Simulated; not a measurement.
# How far each method lies from full CI for HAlB, quartet

Geometry: a point of a stretch scan, not a stationary point.

```json
{"atom": "B", "x (Å)": "0.0000", "y (Å)": "0.0000", "z (Å)": "2.6370"}
{"atom": "Al", "x (Å)": "0.0000", "y (Å)": "0.0000", "z (Å)": "-0.5300"}
{"atom": "H", "x (Å)": "0.0000", "y (Å)": "0.0000", "z (Å)": "-2.1070"}
```

Basis 6-31G. Correlated methods freeze the noble-gas cores, which leaves 7 electrons in 18 orbitals. Prefix R: restricted or restricted open-shell reference; prefix U: unrestricted. Active spaces: valence = (7e, 9o) chosen from the atoms' valence shells.

Full CI is exact within this basis and frozen core; it isn't the basis-set limit. The frozen core follows each run's orbitals, which can shift R against U totals by a few meV.

Coupled cluster chose its determinant by trial CCSD, here up to 1.13 eV above the lowest Hartree–Fock solution of its kind.

- UHF ⟨S²⟩: 3.808
- T1 diagnostic (RCCSD): 0.0472
- largest doubles amplitude (RCCSD): 0.418
- T1 diagnostic (UCCSD): 0.0627

Problem. From what is known of these methods and the diagnostics, rank them by the size of their error in total energy against full CI in 6-31G, smallest first (an estimate: the text doesn't fix the numbers).
A. NEVPT2 (valence space)
B. BCCD(T)
C. UCCSDT
D. UCCSDTQ
E. RCCSD(T)

Solution. D (0.00 kcal/mol), C (0.33 kcal/mol), E (2.15 kcal/mol), B (2.74 kcal/mol), A (4.54 kcal/mol).

All errors are against full CI in 6-31G. Below it: UCCSDTQ. Within each family the higher level lies nearer, as is usual though not guaranteed.

The program itself flagged as in doubt: UCCSDT, BCCD(T), RCCSD(T), UCCSDTQ.

The full-CI state has the irrep A2 of C2v, in the program's axes (one component, if the state is degenerate).

Natural occupations of full CI about the gap: 1.951 1.873 1.000 0.820 0.820 0.207 0.207 0.068 0.026 0.007; effectively unpaired electrons, Σ n²(2−n)², 3.23.

Timing: 24 timed runs behind this (inputs of 3 atoms) took 0.75 to 58 s of wall time each (median 4.7 s), on one thread of Arm Neoverse N1. For example: BCCD(T)/6-31G, 4.1 s; CCSD(T)/6-31G (2 runs), 4.1 to 4.8 s each; CCSDT(Q)/6-31G (2 runs), 8.5 to 11 s each; CCSDTQ/6-31G (2 runs), 55 to 58 s each. Launch command: `dft run in.yaml --threads 1 --pin off --events-out ev --progress --plain --max-ram 2393MiB`. The times give a sense of scale, and aren't a controlled comparison. The hosts were shared with other jobs. The program was a development build.
